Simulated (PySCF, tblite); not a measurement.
# C₂H₄F₂O: deprotonation, NMR shifts

Aim: compute the deprotonation, NMR shifts of C₂H₄F₂O (`OCC(F)F`).

Computed with tblite 0.8.0 and PySCF 2.14.0 and routines of our own; the level stands in each step. Atoms count from 0.

## 1. The system as given

9 atoms, charge 0, multiplicity 1; geometry from: start built from the parent or by distance geometry.

## 2. Relaxing the molecule with GFN2-xTB

What the job is given:

```
{"job": {"kind": "relax", "xc": "GFN2-xTB", "basis": "xTB"}, "charge": 0, "multiplicity": 1}
O      1.492000    -0.013100     0.702800
C      0.509700    -0.350800    -0.318200
C     -0.875400     0.034500     0.103400
F     -0.981200     1.414300     0.089000
F     -1.780700    -0.401400    -0.816100
H      1.433000     0.962300     0.789600
H      0.811500     0.134900    -1.241600
H      0.586600    -1.431900    -0.446100
H     -1.168400    -0.336700     1.086900
```

The run is started by

```bash
> OMP_NUM_THREADS=1 python redox_run.py task.json out
```

This one command runs all jobs of the session in turn.

The program printed:

```text
step      E/eV     max force
  0    -539.86628    2.168
  1    -539.95146    0.471
  2    -539.95752    0.197
  3    -539.96021    0.168
  4    -539.96374    0.119
  5    -539.96429    0.067
  6    -539.96485    0.057
  7    -539.96516    0.052
  8    -539.96535    0.032
  9    -539.96543    0.029
 10    -539.96550    0.034
 11    -539.96557    0.034
 12    -539.96562    0.020
 13    -539.96565    0.016
 14    -539.96567    0.015
 15    -539.96569    0.017
 16    -539.96571    0.015
 17    -539.96572    0.010
```

Step by step:

| step | energy from step 0 (eV) | largest force (eV/Å) |
| --- | --- | --- |
| 0 | 0.0000 | 2.1682 |
| 1 | -0.0852 | 0.4710 |
| 2 | -0.0912 | 0.1968 |
| 3 | -0.0939 | 0.1682 |
| 4 | -0.0975 | 0.1194 |
| 5 | -0.0980 | 0.0668 |
| 6 | -0.0986 | 0.0565 |
| 7 | -0.0989 | 0.0517 |
| 8 | -0.0991 | 0.0319 |
| 9 | -0.0992 | 0.0286 |
| 10 | -0.0992 | 0.0345 |
| 11 | -0.0993 | 0.0340 |
| 12 | -0.0993 | 0.0199 |
| 13 | -0.0994 | 0.0159 |
| 14 | -0.0994 | 0.0153 |
| 15 | -0.0994 | 0.0172 |
| 16 | -0.0994 | 0.0149 |
| 17 | -0.0994 | 0.0095 |

Close pairs (by a distance rule), those that changed most:

| bond | before (Å) | after (Å) | change (Å) |
| --- | --- | --- | --- |
| O0–C1 | 1.457 | 1.398 | -0.059 |
| C1–C2 | 1.498 | 1.531 | +0.033 |
| C2–F3 | 1.384 | 1.360 | -0.024 |
| O0–H5 | 0.981 | 0.966 | -0.015 |
| C1–H6 | 1.086 | 1.099 | +0.013 |
| C2–F4 | 1.362 | 1.351 | -0.011 |
| C2–H8 | 1.091 | 1.100 | +0.009 |
| C1–H7 | 1.091 | 1.092 | +0.001 |

The end geometry stands in the next job.

## 3. Harmonic vibrations with GFN2-xTB

What the job is given:

```
{"job": {"kind": "ir", "xc": "GFN2-xTB", "basis": "xTB"}, "charge": 0, "multiplicity": 1}
O      1.463010    -0.008084     0.689233
C      0.545868    -0.346994    -0.309554
C     -0.879880     0.046347     0.087527
F     -0.994907     1.401016     0.103539
F     -1.774022    -0.405021    -0.819135
H      1.461162     0.949548     0.812823
H      0.784598     0.132201    -1.269214
H      0.589274    -1.431977    -0.427668
H     -1.167978    -0.325049     1.082091
```

The program printed:

```text
mode    cm-1     km/mol
  1      84.7     10.37
  2     223.3      1.51
  3     385.0    173.80
  4     413.4     55.68
  5     456.4      3.96
  6     536.7      3.06
  7     870.0     32.82
  8    1035.7     58.34
  9    1037.9    113.45
 10    1092.8    138.51
 11    1107.2     85.99
 12    1158.3     25.94
 13    1241.0     17.14
 14    1269.1     22.60
 15    1307.0     54.31
 16    1339.4     26.76
 17    1448.0      2.96
 18    2899.8      1.98
 19    2917.0     56.69
 20    2998.0      7.98
 21    3518.8     20.55
ZPE 163.526  H(298)-E 180.306  G(298)-E 88.110 kJ/mol  S 309.23 J/(mol K)
```

The strongest bands and the atoms that carry them (share of the mass-weighted mode):

| cm⁻¹ | km/mol | atoms |
| --- | --- | --- |
| 385 | 173.8 | H5 53 %, F4 15 % |
| 413 | 55.7 | F4 25 %, O0 24 %, H5 23 %, F3 18 % |
| 1036 | 58.3 | C2 27 %, C1 25 %, H7 16 %, H6 15 % |
| 1038 | 113.5 | C2 53 %, F4 12 %, F3 11 % |
| 1093 | 138.5 | C2 45 %, F4 19 %, H8 15 % |
| 1107 | 86.0 | C1 36 %, O0 33 % |
| 1307 | 54.3 | H6 40 %, H5 29 % |
| 2917 | 56.7 | H8 58 %, H6 35 % |

## 4. Optimising the geometry at PBE0-D3(BJ)/ma-def2-SVP

Settings changed since step 3:

```diff
@@ -1,2 +1,2 @@
-{"job": {"kind": "ir", "xc": "GFN2-xTB", "basis": "xTB"}, "charge": 0, "multiplicity": 1}
+{"job": {"xc": "PBE0", "basis": "ma-def2-SVP", "d3": "d3bj", "grid": 1, "kind": "geom"}, "charge": 0, "multiplicity": 1}
 O      1.463010    -0.008084     0.689233
```

The program printed:

```text
step   0  E = -352.91512784  max force = 0.009291
step   1  E = -352.90876034  max force = 0.027320
step   2  E = -352.91425466  max force = 0.010626
step   3  E = -352.91524422  max force = 0.003189
step   4  E = -352.91565520  max force = 0.002510
step   5  E = -352.91579435  max force = 0.002685
step   6  E = -352.91583125  max force = 0.001208
step   7  E = -352.91583562  max force = 0.000363
optimisation converged
```

It took 23 s on 1 thread of Arm Neoverse V2, shared host.

Relaxation path: (the energy doesn't fall at every step)

| step | energy from step 0 (eV) | largest force component (eV/Å) |
| --- | --- | --- |
| 0 | 0.0000 | 0.4778 |
| 1 | 0.1733 | 1.4049 |
| 2 | 0.0238 | 0.5464 |
| 3 | -0.0032 | 0.1640 |
| 4 | -0.0144 | 0.1291 |
| 5 | -0.0181 | 0.1381 |
| 6 | -0.0191 | 0.0621 |
| 7 | -0.0193 | 0.0187 |

Close pairs (by a distance rule), those that changed most:

| bond | before (Å) | after (Å) | change (Å) |
| --- | --- | --- | --- |
| C1–C2 | 1.531 | 1.513 | -0.018 |
| C1–H6 | 1.099 | 1.107 | +0.008 |
| C1–H7 | 1.092 | 1.100 | +0.008 |
| C2–F3 | 1.360 | 1.364 | +0.004 |
| O0–C1 | 1.398 | 1.395 | -0.003 |
| C2–H8 | 1.100 | 1.103 | +0.003 |
| O0–H5 | 0.966 | 0.964 | -0.002 |
| C2–F4 | 1.351 | 1.352 | +0.001 |

The next job starts from the end point, and lists it.

| at the end point | value |
| --- | --- |
| point group (found at 0.08 Å tolerance) | C1 |
| rotational constants (GHz, main isotopes) | 9.130, 3.775, 2.874 |
| dipole moment (D) | 0.58 |

## 5. Harmonic vibrations (C2H4F2O): PBE0-D3(BJ)/ma-def2-SVP

What the job is given:

```
{"job": {"xc": "PBE0", "basis": "ma-def2-SVP", "d3": "d3bj", "grid": 2, "kind": "hessian"}, "charge": 0, "multiplicity": 1}
O     -0.869450     1.341690     0.180056
C     -0.695241    -0.032333     0.016073
C      0.740926    -0.376699    -0.314577
F      1.543146     0.027949     0.711766
F      0.878376    -1.715985    -0.441447
H     -0.350909     1.633640     0.937952
H     -0.987069    -0.615902     0.910302
H     -1.334165    -0.355107    -0.819451
H      1.108098     0.108851    -1.234275
```

The program printed:

```text
coarse grid: 7912 points
cycle   1  E = -352.7580460263  dE =  5.926e-01  |g| = 7.655e-01  |ddm| = 2.979e+00
cycle   2  E = -352.6406958293  dE =  1.174e-01  |g| = 1.126e+00  |ddm| = 1.786e+00
cycle   3  E = -352.8622216315  dE = -2.215e-01  |g| = 5.568e-02  |ddm| = 1.088e+00
cycle   4  E = -352.8626800596  dE = -4.584e-04  |g| = 2.653e-02  |ddm| = 6.598e-02
cycle   5  E = -352.8628049908  dE = -1.249e-04  |g| = 7.523e-03  |ddm| = 2.730e-02
cycle   6  E = -352.8628136008  dE = -8.610e-06  |g| = 2.130e-03  |ddm| = 7.783e-03
final grid: 78320 points
cycle   7  E = -352.9158138091  dE = -2.301e-05  |g| = 8.126e-03  |ddm| = 2.529e-02
cycle   8  E = -352.9158005391  dE =  1.327e-05  |g| = 1.188e-02  |ddm| = 1.693e-02
cycle   9  E = -352.9158265346  dE = -2.600e-05  |g| = 6.007e-04  |ddm| = 1.048e-02
cycle  10  E = -352.9158266100  dE = -7.545e-08  |g| = 1.644e-04  |ddm| = 7.190e-04
cycle  11  E = -352.9158266149  dE = -4.861e-09  |g| = 6.158e-05  |ddm| = 1.991e-04
cycle  12  E = -352.9158266154  dE = -5.664e-10  |g| = 1.591e-05  |ddm| = 5.183e-05
cycle  13  E = -352.9158266155  dE = -4.115e-11  |g| = 1.614e-06  |ddm| = 1.536e-05
converged SCF energy = -352.9158266155

mode    cm-1
  1     129.6
  2     237.6
  3     380.2
  4     440.7
  5     500.5
  6     583.9
  7     889.0
  8    1090.2
  9    1125.9
 10    1156.6
 11    1165.1
 12    1220.5
 13    1330.6
 14    1375.0
 15    1391.7
 16    1453.1
 17    1470.3
 18    3042.6
 19    3113.5
 20    3146.9
 21    3880.1
ZPE 174.198  H(298)-E 190.346  G(298)-E 99.380 kJ/mol  S 305.10 J/(mol K)
```

Wall time 1.9 min (1 thread of Arm Neoverse V2, shared host); peak memory 1.6 GiB.

Zero-point energy 174.20 kJ/mol (xTB gave 163.53).

## 6. Single point (C2H4F2O): wB97X-D3(BJ)/ma-def2-TZVP

Geometry: PBE0-D3(BJ)/ma-def2-SVP.

Settings changed since step 5:

```diff
@@ -1,2 +1,2 @@
-{"job": {"xc": "PBE0", "basis": "ma-def2-SVP", "d3": "d3bj", "grid": 2, "kind": "hessian"}, "charge": 0, "multiplicity": 1}
+{"job": {"kind": "sp", "xc": "wB97X", "basis": "ma-def2-TZVP", "d3": "d3bj", "grid": 2}, "charge": 0, "multiplicity": 1}
 O     -0.869450     1.341690     0.180056
```

The program printed:

```text
coarse grid: 7912 points
cycle   1  E = -353.5859928091  dE =  7.299e-01  |g| = 9.295e-01  |ddm| = 1.993e+00
cycle   2  E = -353.5759034473  dE =  1.009e-02  |g| = 1.044e+00  |ddm| = 1.048e+00
cycle   3  E = -353.7373620838  dE = -1.615e-01  |g| = 4.737e-02  |ddm| = 4.866e-01
cycle   4  E = -353.7377772406  dE = -4.152e-04  |g| = 1.816e-02  |ddm| = 4.740e-02
cycle   5  E = -353.7378416862  dE = -6.445e-05  |g| = 6.507e-03  |ddm| = 1.935e-02
cycle   6  E = -353.7378490429  dE = -7.357e-06  |g| = 2.088e-03  |ddm| = 5.627e-03
final grid: 78320 points
cycle   7  E = -353.7419052060  dE = -6.644e-05  |g| = 6.013e-03  |ddm| = 3.088e-02
cycle   8  E = -353.7419058731  dE = -6.670e-07  |g| = 5.547e-03  |ddm| = 5.171e-03
cycle   9  E = -353.7419098670  dE = -3.994e-06  |g| = 5.702e-04  |ddm| = 2.403e-03
cycle  10  E = -353.7419099171  dE = -5.010e-08  |g| = 1.916e-04  |ddm| = 4.236e-04
cycle  11  E = -353.7419099247  dE = -7.531e-09  |g| = 3.223e-05  |ddm| = 1.775e-04
converged SCF energy = -353.7419099247
```

It took 6.3 s on 1 thread of Arm Neoverse V2, shared host; peak memory 0.66 GiB.

## 7. Geometry optimisation with GFN2-xTB

This step treats C2H3F2O−.

What the job is given:

```
{"job": {"kind": "relax", "xc": "GFN2-xTB", "basis": "xTB"}, "charge": -1, "multiplicity": 1}
O     -0.853200     1.335600     0.174800
C     -0.706000    -0.023700    -0.006900
C      0.758400    -0.384300    -0.311400
F      1.540700     0.042600     0.691200
F      0.875200    -1.719800    -0.430100
H     -0.361900     1.631900     0.929200
H     -1.333700    -0.349300    -0.830500
H      1.119500     0.117900    -1.229300
```

The program printed:

```text
step      E/eV     max force
  0    -529.18818    5.106
  1    -529.69204    1.352
  2    -529.73908    0.917
  3    -529.76945    0.322
  4    -529.77391    0.197
  5    -529.77670    0.121
  6    -529.77762    0.108
  7    -529.77927    0.114
  8    -529.78058    0.162
  9    -529.78245    0.182
 10    -529.78429    0.149
 11    -529.78621    0.144
 12    -529.78813    0.146
 13    -529.79002    0.126
 14    -529.79150    0.106
 15    -529.79261    0.115
 16    -529.79368    0.114
 17    -529.79529    0.138
 18    -529.79808    0.217
 19    -529.80186    0.221
 20    -529.80531    0.227
 21    -529.80864    0.191
 22    -529.81189    0.251
 23    -529.81519    0.320
 24    -529.81944    0.239
 25    -529.82757    0.210
 26    -529.83138    0.231
 27    -529.83596    0.388
 28    -529.84247    0.204
 29    -529.84844    0.379
 30    -529.85432    0.298
 31    -529.86825    0.385
 32    -529.86657    0.785
 33    -529.90008    0.920
 34    -529.91991    0.362
 35    -529.94522    1.072
 36    -529.99926    0.836
 37    -530.12321    1.388
 38    -530.18108    1.757
 39    -530.22872    1.202
 40    -530.28307    0.651
 41    -530.30592    0.735
 42    -530.32843    0.490
 43    -530.34297    0.336
 44    -530.35009    0.357
 45    -530.35916    0.356
 46    -530.37004    0.444
 47    -530.37976    0.370
 48    -530.38567    0.176
 49    -530.38839    0.153
 50    -530.39023    0.121
 51    -530.39145    0.100
 52    -530.39257    0.074
 53    -530.39333    0.075
 54    -530.39409    0.113
 55    -530.39479    0.108
 56    -530.39524    0.064
 57    -530.39553    0.046
 58    -530.39581    0.057
 59    -530.39618    0.085
 60    -530.39672    0.107
 61    -530.39730    0.103
 62    -530.39786    0.078
 63    -530.39851    0.089
 64    -530.39963    0.102
 65    -530.40141    0.317
 66    -530.40490    0.179
 67    -530.40606    0.753
 68    -530.41858    0.161
 69    -530.43531    0.390
 70    -530.42674    1.581
 71    -530.44656    0.314
 72    -530.45168    0.417
 73    -530.45861    0.869
 74    -530.46585    0.838
 75    -530.50011    0.639
 76    -530.51976    0.747
 77    -530.53307    1.181
 78    -530.44970    2.655
 79    -530.56264    0.409
 80    -530.57422    0.370
 81    -530.56939    2.183
 82    -530.60901    0.310
 83    -530.61995    0.385
 84    -530.63055    1.177
 85    -530.64029    0.387
 86    -530.64575    0.240
 87    -530.65777    0.634
 88    -530.66643    0.282
 89    -530.67365    0.949
 90    -530.68699    0.175
 91    -530.69537    0.212
 92    -530.68800    1.261
 93    -530.70443    0.251
 94    -530.71164    0.232
 95    -530.70978    0.515
 96    -530.70029    0.319
 97    -530.71244    0.483
 98    -530.68700    1.251
 99    -530.71014    0.526
100    -530.70800    0.503
101    -530.69307    0.449
102    -530.70569    0.511
103    -530.68969    0.397
104    -530.67880    0.408
105    -530.69326    0.362
106    -530.71460    0.491
107    -530.69391    0.355
108    -530.67924    0.353
109    -530.69512    0.353
110    -530.71876    0.483
111    -530.69561    0.346
112    -530.67994    0.317
113    -530.69634    0.339
114    -530.72102    0.486
115    -530.69672    0.331
116    -530.68059    0.287
117    -530.69724    0.323
118    -530.72250    0.487
119    -530.69754    0.316
120    -530.68113    0.273
121    -530.69792    0.309
122    -530.72356    0.485
123    -530.69816    0.304
124    -530.68155    0.265
125    -530.69847    0.298
126    -530.72438    0.481
127    -530.69866    0.294
128    -530.68189    0.260
129    -530.69890    0.289
130    -530.72503    0.479
131    -530.69905    0.284
132    -530.68214    0.255
133    -530.69924    0.280
134    -530.72555    0.476
135    -530.69937    0.277
136    -530.68236    0.251
137    -530.69953    0.273
138    -530.72597    0.472
139    -530.69964    0.271
140    -530.68254    0.247
141    -530.69978    0.270
142    -530.72635    0.470
143    -530.69987    0.269
144    -530.68270    0.244
145    -530.69998    0.269
146    -530.72664    0.469
147    -530.70006    0.268
148    -530.68284    0.242
149    -530.70015    0.267
150    -530.72690    0.466
151    -530.70022    0.267
152    -530.68296    0.240
153    -530.70030    0.267
154    -530.72711    0.465
155    -530.70036    0.267
156    -530.68307    0.239
157    -530.70043    0.266
158    -530.72728    0.465
159    -530.70048    0.265
160    -530.68316    0.238
161    -530.70054    0.266
162    -530.72741    0.465
163    -530.70058    0.265
164    -530.68325    0.236
165    -530.70063    0.264
166    -530.72750    0.464
167    -530.70066    0.264
168    -530.68332    0.235
169    -530.70070    0.264
170    -530.72759    0.463
171    -530.70072    0.264
172    -530.68337    0.235
173    -530.70076    0.265
174    -530.72769    0.463
175    -530.70078    0.264
176    -530.68339    0.234
177    -530.70081    0.264
178    -530.72780    0.464
179    -530.70082    0.264
180    -530.68337    0.234
181    -530.70087    0.264
182    -530.72807    0.464
183    -530.70085    0.264
184    -530.68317    0.236
185    -530.70099    0.263
186    -530.72883    0.465
187    -530.70091    0.262
188    -530.68211    0.281
189    -530.70155    0.261
190    -530.71716    1.282
191    -530.70003    0.492
192    -530.68217    0.250
193    -530.70126    0.324
194    -530.72901    0.614
195    -530.70148    0.320
196    -530.68384    0.225
197    -530.70149    0.289
198    -530.72910    0.518
199    -530.70159    0.275
200    -530.68415    0.242
201    -530.70163    0.276
202    -530.72925    0.499
203    -530.70164    0.274
204    -530.68423    0.235
205    -530.70164    0.274
206    -530.68455    0.237
207    -530.65383    0.384
208    -530.68504    0.192
209    -530.69513    0.188
210    -530.71708    0.321
211    -530.69498    0.203
212    -530.67581    0.232
213    -530.69495    0.192
214    -530.71676    0.313
215    -530.69488    0.203
216    -530.67575    0.233
217    -530.69492    0.194
218    -530.71676    0.313
219    -530.69488    0.202
220    -530.67574    0.231
221    -530.69493    0.195
222    -530.71684    0.312
223    -530.69492    0.203
224    -530.67575    0.230
225    -530.69496    0.195
226    -530.71694    0.311
227    -530.69496    0.201
228    -530.67578    0.229
229    -530.69500    0.194
230    -530.71703    0.310
231    -530.69500    0.201
232    -530.67580    0.228
233    -530.69503    0.192
234    -530.71713    0.308
235    -530.69504    0.201
236    -530.67582    0.227
237    -530.69504    0.189
238    -530.71722    0.308
239    -530.69506    0.204
240    -530.67582    0.226
241    -530.69498    0.184
242    -530.71728    0.309
243    -530.69495    0.213
244    -530.67557    0.229
245    -530.69457    0.247
246    -530.71733    0.300
247    -530.69485    0.217
248    -530.67501    0.243
249    -530.69449    0.272
250    -530.71738    0.294
251    -530.69527    0.197
252    -530.67620    0.222
253    -530.69534    0.185
254    -530.71768    0.300
255    -530.69532    0.197
256    -530.67621    0.220
257    -530.69540    0.185
258    -530.71777    0.300
259    -530.69534    0.198
260    -530.67624    0.218
261    -530.69545    0.183
262    -530.71779    0.302
263    -530.69524    0.204
264    -530.67633    0.218
265    -530.69540    0.204
266    -530.71766    0.307
267    -530.69376    0.252
268    -530.66279    0.987
269    -530.69622    0.209
270    -530.70715    0.311
271    -530.68987    0.208
272    -530.66633    0.299
273    -530.69082    0.166
274    -530.70351    0.243
275    -530.68658    0.164
276    -530.65729    0.331
277    -530.68701    0.148
278    -530.69615    0.221
279    -530.71731    0.331
280    -530.69655    0.191
281    -530.67842    0.190
282    -530.69600    0.199
283    -530.71496    0.318
284    -530.69638    0.182
285    -530.67703    0.261
286    -530.69407    0.374
287    -530.70617    0.348
288    -530.72317    0.754
289    -530.70570    0.426
290    -530.69258    0.266
291    -530.70287    0.343
292    -530.68505    0.778
293    -530.71824    0.450
294    -530.70250    0.300
295    -530.69721    0.649
296    -530.69745    0.307
297    -530.70370    0.624
298    -530.70974    0.921
299    -530.71481    1.377
300    -530.72412    1.837
301    -530.73561    2.440
302    -530.83062    2.361
303    -531.00147    3.253
304    -531.15226    3.405
305    -531.22914    3.210
306    -531.47580    1.325
307    -531.57735    0.725
308    -531.62686    0.739
309    -531.68542    0.484
310    -531.70195    0.663
311    -531.72654    0.624
312    -531.75710    1.105
313    -531.78542    0.525
314    -531.80244    0.383
315    -531.82260    0.447
316    -531.84031    0.383
317    -531.85133    0.437
318    -531.86475    0.457
319    -531.87337    0.328
320    -531.87827    0.242
321    -531.88009    0.213
322    -531.88312    0.220
323    -531.88543    0.204
324    -531.88768    0.161
325    -531.88914    0.139
326    -531.89018    0.111
327    -531.89095    0.107
328    -531.89161    0.092
329    -531.89212    0.087
330    -531.89267    0.098
331    -531.89345    0.102
332    -531.89445    0.094
333    -531.89537    0.096
334    -531.89602    0.085
335    -531.89650    0.074
336    -531.89694    0.068
337    -531.89734    0.069
338    -531.89771    0.068
339    -531.89804    0.072
340    -531.89832    0.051
341    -531.89854    0.038
342    -531.89868    0.035
343    -531.89877    0.041
344    -531.89885    0.040
345    -531.89892    0.022
346    -531.89895    0.013
347    -531.89896    0.004
```

The steps of the relaxation: (not every step is listed) (the energy doesn't fall at every step)

| step | energy from step 0 (eV) | largest force (eV/Å) |
| --- | --- | --- |
| 0 | 0.0000 | 5.1060 |
| 1 | -0.5039 | 1.3519 |
| 2 | -0.5509 | 0.9174 |
| 3 | -0.5813 | 0.3215 |
| 4 | -0.5857 | 0.1971 |
| 5 | -0.5885 | 0.1214 |
| 6 | -0.5894 | 0.1079 |
| 7 | -0.5911 | 0.1142 |
| 8 | -0.5924 | 0.1623 |
| 41 | -1.1177 | 0.7352 |
| 74 | -1.2777 | 0.8379 |
| 107 | -1.5057 | 0.3551 |
| 140 | -1.4944 | 0.2473 |
| 173 | -1.5126 | 0.2649 |
| 206 | -1.4964 | 0.2368 |
| 239 | -1.5069 | 0.2036 |
| 272 | -1.4782 | 0.2993 |
| 305 | -2.0410 | 3.2103 |
| 338 | -2.7095 | 0.0682 |
| 342 | -2.7105 | 0.0350 |
| 343 | -2.7106 | 0.0407 |
| 344 | -2.7107 | 0.0404 |
| 345 | -2.7107 | 0.0216 |
| 346 | -2.7108 | 0.0127 |
| 347 | -2.7108 | 0.0041 |

Distances of close pairs at the start and the end, largest changes first:

| bond | before (Å) | after (Å) | change (Å) |
| --- | --- | --- | --- |
| F4–H5 | 3.823 | 1.166 | -2.657 |
| C2–F4 | 1.346 | 3.225 | +1.879 |
| O0–H5 | 0.948 | 1.221 | +0.273 |
| C1–C2 | 1.539 | 1.333 | -0.205 |
| O0–C1 | 1.379 | 1.299 | -0.081 |
| C2–F3 | 1.341 | 1.389 | +0.048 |
| C2–H7 | 1.107 | 1.074 | -0.033 |
| C1–H6 | 1.086 | 1.098 | +0.013 |

The next job starts from the end point, and lists it.

## 8. Infrared spectrum with GFN2-xTB

What the job is given:

```
{"job": {"kind": "ir", "xc": "GFN2-xTB", "basis": "xTB"}, "charge": -1, "multiplicity": 1}
O     -1.024256     0.758605    -0.505685
C     -0.487111    -0.002988     0.398738
C      0.754619    -0.488376     0.410998
F      1.174956    -1.294568     1.461472
F      0.486733     1.264502    -2.282853
H     -0.247142     1.014412    -1.411985
H     -1.142174    -0.266615     1.239804
H      1.523270    -0.334141    -0.323523
```

The program printed:

```text
mode    cm-1     km/mol
  1      92.8      2.20
  2     123.5      2.19
  3     299.9     11.26
  4     314.2      6.51
  5     499.2     34.59
  6     571.7      6.12
  7     594.9     31.44
  8     951.0   2897.96
  9     963.2      0.15
 10    1055.3   1058.79
 11    1172.5    253.23
 12    1207.6    344.44
 13    1300.4    141.67
 14    1306.0    200.81
 15    1350.6    449.51
 16    1741.1    215.51
 17    2858.1    155.60
 18    3135.6     41.64
ZPE 116.861  H(298)-E 134.681  G(298)-E 39.075 kJ/mol  S 320.66 J/(mol K)
```

The strongest bands and the atoms that carry them (share of the mass-weighted mode):

| cm⁻¹ | km/mol | atoms |
| --- | --- | --- |
| 951 | 2898.0 | H5 47 %, C2 25 %, F3 13 % |
| 1055 | 1058.8 | H5 27 %, C2 25 %, F3 18 %, H7 17 % |
| 1172 | 253.2 | H5 96 % |
| 1208 | 344.4 | H7 61 %, C1 16 % |
| 1306 | 200.8 | H5 74 %, C1 15 % |
| 1351 | 449.5 | H6 33 %, C2 25 %, H5 24 % |
| 1741 | 215.5 | C1 56 %, C2 30 % |
| 2858 | 155.6 | H6 93 % |

(Part 1 of 3 ends here.)
